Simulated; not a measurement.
A run for the program: R-B3LYP/def2-TZVPPD on CH2O2 (SMILES O=CO). Files ending in .json are basis or fitting sets from the Basis Set Exchange.

Input:
```yaml
crystal:
  periodic: [false, false, false]
  atoms:
    - {symbol: O, position_ang: [0.94392952, 0.64539657, 3.80661337]}
    - {symbol: C, position_ang: [0.10130411, -0.08622643, 4.25115348]}
    - {symbol: O, position_ang: [-0.76541025, -0.80724470, 3.53948333]}
    - {symbol: H, position_ang: [-0.06369948, -0.25671390, 5.32450900]}
    - {symbol: H, position_ang: [-0.61165143, -0.64979494, 2.58194558]}
basis:
  gaussian:
    orbitals: def2-TZVPPD.json
hamiltonian:
  xc: {name: B3LYP}
scf: {lower_state_search: off}
```

The log:

```
WARN dft: RAYON_NUM_THREADS=2 ignored (pool sized by the plan → 2); use --threads N
Functional definition: B3LYP
these checks for a lower state are left out or cut short: stability, starts, cluster_reference, orbital_swaps, neighbouring_geometries, increment
integrals: 0.04 GiB planned
660 factors; their error is unknown
mean field: 0.48 GiB planned
mean field evaluation 1: about -5160.7616 eV, gradient 5.8e1 eV
mean field evaluation 2: about -5150.2612 eV, gradient 9.6e1 eV
mean field evaluation 4: about -5166.0583 eV, gradient 6.5e0 eV
mean field evaluation 8: about -5166.1279 eV, gradient 4.1e-1 eV
mean field evaluation 16: about -5166.1281 eV, gradient 3.0e-6 eV
mean field -5166.12811594 eV, -189.8517065335 hartree, gradient 3.5e-6 eV, S^2 0.000000; 0 other end points of the search recorded, 0 dependent functions left out
reference -5166.12835040 eV, -189.8517151496 hartree; 12, 12 occupied and 139, 139 virtual orbitals, 660 factors
Total energy: -5166.12835040 eV, -189.8517151496 hartree
Checks for a lower state left out: stability, starts, cluster_reference, orbital_swaps, neighbouring_geometries, increment
```

The calculation finished and met its thresholds.

Cost: about 1.0 core-seconds (a rough figure).
